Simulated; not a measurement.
Born–Oppenheimer molecular dynamics of CH$_{6}$BF (9 atoms, charge 0, multiplicity 1). It starts at the highest image of a converged band, a first-order saddle point between two minima.

Computed with UKS PBE0-D4/def2-SVP.

* ensemble: NVE (velocity Verlet)
* time step: 0.5 fs
* steps asked: 200
* starting velocities drawn for: 100 K
* seed: 11989

Frames 5 fs apart, positions in Å, forces in eV/Å.

Velocities at 35.0 fs (Å/ps):

```
B -3.74 -12.41 -0.90
C 3.73 -5.00 2.40
H -4.21 -8.44 -4.17
H 3.86 -9.09 -0.01
H -22.73 26.94 -12.76
F 0.39 10.72 0.01
H 6.00 -9.88 3.64
H 3.81 -2.39 -3.98
H 1.60 -6.54 -1.90
```

```xyz
9
Properties=species:S:1:pos:R:3:forces:R:3 time_fs=35.0 energy_less_start_eV=-0.241 T=367
B -0.721 -0.305 -0.432 0.63 -0.49 0.38
C 0.632 -0.501 0.395 -0.55 0.59 -0.21
H -1.810 -0.263 0.122 0.24 -0.04 -0.25
H -0.595 -0.410 -1.640 -0.41 0.08 0.10
H 0.034 2.496 -0.153 0.32 0.01 0.11
F -0.568 1.841 -0.389 -0.47 0.11 -0.23
H 1.459 -0.217 -0.252 0.52 0.09 -0.21
H 0.624 0.193 1.244 0.04 0.04 0.33
H 0.889 -1.482 0.803 -0.32 -0.39 -0.02
9
Properties=species:S:1:pos:R:3:forces:R:3 time_fs=40.0 energy_less_start_eV=-0.254 T=381
B -0.729 -0.372 -0.432 1.37 -0.15 0.37
C 0.645 -0.521 0.403 -0.14 0.30 -0.47
H -1.814 -0.310 0.082 -0.12 -0.06 0.12
H -0.624 -0.449 -1.634 -0.26 -0.03 -0.10
H -0.039 2.640 -0.203 -0.21 -0.59 -0.09
F -0.569 1.895 -0.390 0.09 0.67 0.00
H 1.520 -0.262 -0.243 -0.39 -0.12 0.29
H 0.647 0.181 1.262 0.00 -0.32 -0.04
H 0.858 -1.542 0.793 -0.33 0.28 -0.09
9
Properties=species:S:1:pos:R:3:forces:R:3 time_fs=45.0 energy_less_start_eV=-0.292 T=423
B -0.711 -0.442 -0.425 0.46 0.39 0.04
C 0.652 -0.535 0.402 -0.94 -0.10 -0.24
H -1.825 -0.373 0.062 0.27 -0.14 0.24
H -0.710 -0.494 -1.641 0.13 -0.13 0.10
H -0.102 2.725 -0.254 0.35 0.36 0.09
F -0.572 1.953 -0.392 -0.44 -0.30 -0.15
H 1.535 -0.323 -0.198 0.29 0.06 -0.27
H 0.667 0.113 1.289 -0.12 0.00 0.11
H 0.757 -1.569 0.769 0.00 -0.15 0.07
9
Properties=species:S:1:pos:R:3:forces:R:3 time_fs=50.0 energy_less_start_eV=-0.287 T=417
B -0.681 -0.503 -0.416 -0.44 0.61 -0.23
C 0.646 -0.551 0.396 0.17 -0.45 -0.03
H -1.783 -0.466 0.102 0.23 -0.10 0.29
H -0.767 -0.569 -1.629 0.37 -0.14 0.08
H -0.130 2.813 -0.298 0.00 -0.17 -0.02
F -0.579 2.011 -0.396 -0.07 0.19 -0.03
H 1.577 -0.380 -0.183 -0.33 -0.08 0.21
H 0.661 0.036 1.330 -0.13 0.06 -0.17
H 0.652 -1.609 0.753 0.19 0.09 -0.11
9
Properties=species:S:1:pos:R:3:forces:R:3 time_fs=55.0 energy_less_start_eV=-0.282 T=412
B -0.660 -0.552 -0.411 -0.58 0.30 -0.03
C 0.639 -0.575 0.391 0.23 -0.48 0.44
H -1.696 -0.581 0.205 -0.19 0.05 0.06
H -0.744 -0.675 -1.605 0.17 -0.03 -0.21
H -0.146 2.885 -0.343 -0.11 -0.33 -0.03
F -0.586 2.071 -0.400 0.04 0.30 0.00
H 1.579 -0.446 -0.145 0.26 0.11 -0.11
H 0.626 -0.023 1.341 -0.02 0.13 -0.10
H 0.589 -1.641 0.719 0.19 -0.05 -0.03
9
Properties=species:S:1:pos:R:3:forces:R:3 time_fs=60.0 energy_less_start_eV=-0.217 T=340
B -0.653 -0.595 -0.408 -0.64 -0.25 -0.03
C 0.640 -0.609 0.392 0.85 -0.16 0.12
H -1.640 -0.683 0.313 -0.08 0.22 -0.56
H -0.682 -0.787 -1.611 -0.16 0.17 0.19
H -0.157 2.931 -0.390 0.34 0.49 0.00
F -0.595 2.132 -0.405 -0.39 -0.58 -0.02
H 1.611 -0.491 -0.117 -0.17 0.15 0.06
H 0.587 -0.054 1.335 0.12 0.05 0.09
H 0.570 -1.683 0.681 0.13 -0.09 0.14
9
Properties=species:S:1:pos:R:3:forces:R:3 time_fs=65.0 energy_less_start_eV=-0.200 T=321
B -0.656 -0.642 -0.405 0.36 -0.33 0.11
C 0.653 -0.646 0.397 0.12 -0.11 0.40
H -1.619 -0.737 0.309 -0.52 0.22 -0.28
H -0.653 -0.863 -1.590 -0.27 0.18 -0.13
H -0.142 2.996 -0.440 -0.21 -0.47 0.00
F -0.606 2.190 -0.409 0.17 0.36 -0.01
H 1.625 -0.502 -0.087 0.02 0.12 -0.14
H 0.575 -0.078 1.340 0.17 -0.20 -0.07
H 0.586 -1.735 0.671 0.17 0.24 0.12
9
Properties=species:S:1:pos:R:3:forces:R:3 time_fs=70.0 energy_less_start_eV=-0.262 T=390
B -0.655 -0.696 -0.399 0.09 -0.05 0.12
C 0.671 -0.685 0.407 -0.23 0.13 -0.14
H -1.696 -0.738 0.231 0.06 0.13 -0.15
H -0.682 -0.898 -1.590 -0.03 0.11 -0.08
H -0.132 3.026 -0.493 0.08 0.04 -0.02
F -0.618 2.249 -0.414 -0.11 -0.17 0.02
H 1.633 -0.487 -0.086 -0.14 -0.04 -0.14
H 0.599 -0.132 1.346 0.04 0.11 0.25
H 0.642 -1.754 0.694 0.22 -0.27 0.15
9
Properties=species:S:1:pos:R:3:forces:R:3 time_fs=75.0 energy_less_start_eV=-0.247 T=373
B -0.652 -0.751 -0.392 -0.31 0.32 -0.29
C 0.684 -0.724 0.418 -0.34 -0.40 0.48
H -1.764 -0.709 0.123 0.42 -0.03 0.19
H -0.715 -0.909 -1.603 0.32 0.00 0.21
H -0.112 3.051 -0.548 0.21 0.22 -0.06
F -0.630 2.307 -0.418 -0.22 -0.35 0.06
H 1.615 -0.479 -0.116 -0.17 -0.07 -0.04
H 0.634 -0.175 1.383 -0.03 -0.04 -0.35
H 0.747 -1.802 0.741 0.12 0.35 -0.20
9
Properties=species:S:1:pos:R:3:forces:R:3 time_fs=80.0 energy_less_start_eV=-0.222 T=346
B -0.654 -0.799 -0.390 0.41 0.52 0.00
C 0.690 -0.768 0.435 -0.46 -0.20 -0.45
H -1.756 -0.683 0.062 -0.18 -0.07 0.54
H -0.680 -0.923 -1.586 0.31 -0.18 -0.24
H -0.077 3.078 -0.611 -0.34 -0.50 0.11
F -0.643 2.363 -0.422 0.34 0.37 -0.10
H 1.565 -0.481 -0.161 0.04 0.08 -0.03
H 0.660 -0.210 1.371 -0.12 0.33 0.21
H 0.881 -1.805 0.754 -0.01 -0.34 -0.03
9
Properties=species:S:1:pos:R:3:forces:R:3 time_fs=85.0 energy_less_start_eV=-0.215 T=337
B -0.648 -0.837 -0.388 0.09 0.30 0.09
C 0.688 -0.818 0.447 0.21 0.07 -0.07
H -1.757 -0.677 0.107 0.33 -0.14 -0.06
H -0.578 -0.973 -1.601 -0.09 -0.11 0.23
H -0.059 3.068 -0.669 0.32 0.29 -0.14
F -0.655 2.419 -0.426 -0.32 -0.43 0.14
H 1.516 -0.470 -0.205 -0.12 0.00 0.23
H 0.661 -0.196 1.370 -0.08 -0.30 -0.33
H 1.006 -1.847 0.751 -0.34 0.30 -0.10
9
Properties=species:S:1:pos:R:3:forces:R:3 time_fs=90.0 energy_less_start_eV=-0.164 T=281
B -0.639 -0.868 -0.385 0.58 -0.14 0.23
C 0.688 -0.865 0.455 -0.14 0.57 -0.67
H -1.708 -0.699 0.149 -0.16 -0.01 -0.19
H -0.496 -1.048 -1.577 -0.41 -0.02 0.03
H -0.025 3.063 -0.734 -0.10 -0.13 0.04
F -0.668 2.473 -0.430 0.10 -0.01 -0.03
H 1.457 -0.453 -0.211 0.34 0.04 -0.04
H 0.641 -0.225 1.333 -0.07 0.01 0.51
H 1.064 -1.856 0.732 -0.14 -0.32 0.11
```

Of the whole run (100 fs, mean temperature of the second half 344 K): The conserved energy stayed within 0.027 meV per atom of its start (net change 0.012 meV per atom), so the integration is sound. The kinetic energy rose, since the run started high on the potential surface and went downhill. It ends in pieces (CH5B + FH), so much of that is their flight and rotation, not heat. A run of 0.1 ps of so small a system gives no equilibrium averages. The orbitals stay closed-shell, which can raise the energy where a bond breaks towards radicals; this wasn't checked here.

The run took 4.2 min on 2 threads of Arm Neoverse V2, with other jobs on the host, peak memory 0.15 GiB.
